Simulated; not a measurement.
`NC(S)C=O` + CH₃NH₂ → `CNC=O` + `NCS`  (substitution at a C–C bond)

Computed with an electronic-structure code on PBE0-D4/def2-TZVP structures; ΔE is electronic, products minus reactants. CCSD(T)/CBS adds triple-zeta CCSD(T) − MP2 to the extrapolated MP2 energy (def2 sets, frozen cores). DFT in def2-TZVPP. B3LYP here is the variant with VWN-RPA as its local correlation; programs differ in this. One conformer a species, not always the lowest.

Q: Is it downhill or uphill in electronic energy at CCSD(T)/CBS, and by how much? (Estimate.)

A: the program gave: Downhill: ΔE = -13.5 kcal/mol.

Q: What do these levels give: PBE-D4, r2SCAN-D4, B3LYP-D4, ωB97X-V, B2PLYP, PBE, r2SCAN, PBE0, MP2/def2-TZVPP, CCSD/def2-TZVPP, MP2/def2-QZVPP, CCSD/CBS(def2)? (Best estimate.)

A: The calculation gave: PBE-D4 -16.9, r2SCAN-D4 -16.9, B3LYP-D4 -16.2, ωB97X-V -15.1, B2PLYP -15.9, PBE -17.5, r2SCAN -17.0, PBE0 -16.8, MP2/def2-TZVPP -13.8, CCSD/def2-TZVPP -13.1, MP2/def2-QZVPP -14.1, CCSD/CBS(def2) -13.5 kcal/mol.

Largest T1 diagnostic among the species: 0.015.

In def2-TZVPP, CCSD(T) changes the Hartree–Fock value by +2.2 kcal/mol (the triples alone add −0.0 kcal/mol) and MP2 changes it by +1.4 kcal/mol. The D4 term adds +0.9 kcal/mol with B3LYP and +0.5 kcal/mol with PBE0; it sums over pairs of atoms, weighted by their polarisabilities, and B3LYP, whose exchange is more repulsive, gets the larger term.

Wall-clock times of runs on species here (7 to 10 atoms): PBE-D4/def2-TZVPP single point (4 runs), 1.1 to 2.4 s each on 2 to 4 threads; PBE0-D4/def2-TZVP vibrational analysis (3 runs), 25 to 94 s each on 2 threads. They ran on various AMD EPYC and Arm Neoverse processors (where recorded). Some hosts were shared with other jobs. The program was a development build.
